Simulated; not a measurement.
Rock-salt SrSe, treated with r²SCAN+rVV10 (PAW).

The input as run:

Input:
```yaml
crystal:
  lattice:
    - [0.0, 3.1208073342, 3.1208073342]
    - [3.1208073342, 0.0, 3.1208073342]
    - [3.1208073342, 3.1208073342, 0.0]
  atoms:
    - { symbol: Sr, position: [0.0, 0.0, 0.0] }
    - { symbol: Se, position: [0.5, 0.5, 0.5] }
basis:
  ecutwfc: 560
  ecutrho_ratio: 4
  xc_grid: 3
kpoints:
  mp_grid: { grid: [10, 10, 10] }
  band_path:
    path:
      - [0.0, 0.0, 0.0]
      - [0.05, 0.0, 0.05]
      - [0.1, 0.0, 0.1]
      - [0.15, 0.0, 0.15]
      - [0.2, 0.0, 0.2]
      - [0.25, 0.0, 0.25]
      - [0.3, 0.0, 0.3]
      - [0.35, 0.0, 0.35]
      - [0.4, 0.0, 0.4]
      - [0.45, 0.0, 0.45]
      - [0.5, 0.0, 0.5]
      - [0.5625, 0.125, 0.5625]
      - [0.625, 0.25, 0.625]
      - [0.375, 0.375, 0.75]
      - [0.3375, 0.3375, 0.675]
      - [0.3, 0.3, 0.6]
      - [0.2625, 0.2625, 0.525]
      - [0.225, 0.225, 0.45]
      - [0.1875, 0.1875, 0.375]
      - [0.15, 0.15, 0.3]
      - [0.1125, 0.1125, 0.225]
      - [0.075, 0.075, 0.15]
      - [0.0375, 0.0375, 0.075]
      - [0.0625, 0.0625, 0.0625]
      - [0.125, 0.125, 0.125]
      - [0.1875, 0.1875, 0.1875]
      - [0.25, 0.25, 0.25]
      - [0.3125, 0.3125, 0.3125]
      - [0.375, 0.375, 0.375]
      - [0.4375, 0.4375, 0.4375]
      - [0.5, 0.5, 0.5]
      - [0.5, 0.458333, 0.541667]
      - [0.5, 0.416667, 0.583333]
      - [0.5, 0.375, 0.625]
      - [0.5, 0.333333, 0.666667]
      - [0.5, 0.291667, 0.708333]
      - [0.5, 0.25, 0.75]
      - [0.5, 0.1875, 0.6875]
      - [0.5, 0.125, 0.625]
      - [0.5, 0.0625, 0.5625]
    npoints: 1
hamiltonian:
  xc: r2scan
  dispersion: rvv10
  pseudopotentials: { kind: paw }
scf:
  occupations: { method: fermi_dirac, width: 0.01 }
  convergence: { dr2_threshold: 0.0000000002 }
output:
  forces: true
  stress: true
  eigenvalues: true
  write_bands: true
```

Output (set-up and result lines):

```
Crystal: 2 atoms, lattice volume = 60.790 Å³
Basis set: ecut = 560 eV, 1837 PW (Γ), exchange–correlation on 108×108×108 points (27 copies of the dense FFT grid, shifted against one another)
Bands: 17, of which v1, the nominal top of the filled ones, is band 13 counted from 1 (12 counted from 0)
Symmetry: 48 space group operations
Space group: Fm-3m (ITA 225), of the structure as read, at distance tolerance 3.9e-5 Å
k-points: 47 of 1000
Functional: x = r2scan, c = r2scan + rvv10(b = 11.95, C = 0.0093); τ floored in thin density (d = 2e-4 eV/Å³)
SCF iter   1: F=—  HF=-9035.173575 eV  |F-HF|=—  |Δ(HF+E_count)|=         —  Δρ=3.35e-3  dr2=1.18e-2  dr2_τ=9.84e-3
SCF iter   2: F=—  HF=-9035.217529 eV  |F-HF|=—  |Δ(HF+E_count)|=   4.40e-2  Δρ=1.86e-3  dr2=1.18e-3  dr2_τ=4.25e-4
  ...
SCF iter   7: F=—  HF=-9035.217850 eV  |F-HF|=—  |Δ(HF+E_count)|=   8.60e-9  Δρ=1.26e-6  dr2=3.70e-10  dr2_τ=3.91e-10
SCF iter   8: F=-9035.217850 eV  HF=-9035.217850 eV  |F-HF|=6.55e-11  |Δ(HF+E_count)|=   1.18e-9  Δρ=3.87e-7  dr2=3.94e-11  dr2_τ=1.12e-11
SCF 1 converged in 8 iterations: F = -9035.217850 eV  dr2 = 3.94e-11
SCF converged after 8 iterations
Free energy (F): -9035.217850 eV
Internal energy: -9035.217850 eV  (E = F + TS)
E sigma→0 (E₀):  -9035.217850 eV
Fermi energy:    7.662161 eV
--- Forces (eV/Å), atoms counted from 1 ---
  atom   1  Sr    -0.00000000     0.00000000     0.00000000
  atom   2  Se     0.00000000    -0.00000000     0.00000000
--- Stress (GPa, compression-positive) ---
       -0.000062      -0.000000      -0.000000
        0.000000      -0.000062      -0.000000
       -0.000000      -0.000000      -0.000062
  P = ⅓ Tr σ = -0.0001 GPa (-0.001 kbar)
```

The PAW data were made under PBE.

Computing time: roughly 9 core-seconds.
